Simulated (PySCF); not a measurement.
Isomers of C7H6N2.

All values: CAM-B3LYP/def2-SVPD (PySCF) at GFN2-xTB geometries, gas phase, one conformer each. Core orbitals are frozen in the response; Δα² is half the sum of the squared differences of the principal polarisabilities.

(1) Rank by dipole moment, lowest first.
A. ABN, `N#CC1=CC=C(N)C=C1`
B. `CC#CC1=CN=CN=C1`
C. `Cc1cccc(C#N)n1` (6-methylpyridine-2-carbonitrile)
D. `[H]/[N:6]=[C:5]([C:4]#[C:3][C:2]#[CH:1])/[CH:7]=[N:8]\[CH3:9]` with C4–C5–C7–N8 -179°
E. `c1ccn2cncc2c1`

(2) Rank by HOMO–LUMO gap, lowest first.
A. 6-methylpyridine-2-carbonitrile (`Cc1cccc(C#N)n1`)
B. `CC#CC1=CN=CN=C1`
C. `[H]/[N:6]=[C:5]([C:4]#[C:3][C:2]#[CH:1])/[CH:7]=[N:8]\[CH3:9]` with C4–C5–C7–N8 -179°
D. `N#Cc1ccc(N)cc1` (ABN)

(3) Rank by HOMO energy, highest first.
A. `Cc1cccc(C#N)n1`
B. `N#CC1=CC=C(N)C=C1`
C. `CC#Cc1cncnc1`
D. `c1ccn2cncc2c1`

## Answers

(1) D (3.11 D), B (3.35 D), E (3.50 D), C (5.95 D), A (6.93 D).

(2) C (6.81 eV), D (7.71 eV), B (8.02 eV), A (8.23 eV).

(3) D (-6.98 eV), B (-7.68 eV), C (-8.40 eV), A (-9.10 eV).

All values together:

```json
{"SMILES": "Cc1cccc(C#N)n1", "μ (D)": "5.95", "HOMO (eV)": "-9.10", "LUMO (eV)": "-0.87", "α (Å³)": "13.47", "Δα (Å³)": "9.08"}
{"SMILES": "c1ccn2cncc2c1", "μ (D)": "3.50", "HOMO (eV)": "-6.98", "LUMO (eV)": "-0.11", "α (Å³)": "13.73", "Δα (Å³)": "9.92"}
{"SMILES": "N#Cc1ccc(N)cc1", "μ (D)": "6.93", "HOMO (eV)": "-7.68", "LUMO (eV)": "0.03", "α (Å³)": "14.31", "Δα (Å³)": "12.30"}
{"SMILES": "[H]/N=C(C#CC#C)/C=N\\C", "μ (D)": "3.11", "HOMO (eV)": "-8.43", "LUMO (eV)": "-1.61", "α (Å³)": "16.04", "Δα (Å³)": "18.43"}
{"SMILES": "CC#Cc1cncnc1", "μ (D)": "3.35", "HOMO (eV)": "-8.40", "LUMO (eV)": "-0.37", "α (Å³)": "14.34", "Δα (Å³)": "12.93"}
```

Conformers: `[H]/[N:6]=[C:5]([C:4]#[C:3][C:2]#[CH:1])/[CH:7]=[N:8]\[CH3:9]` with C4–C5–C7–N8 -179°.

Cost: 5 timed runs behind this (TDDFT CAM-B3LYP/def2-SVPD; inputs of 15 atoms) needed 38 to 88 s of wall time each (median 52 s), on one thread (processor not recorded).
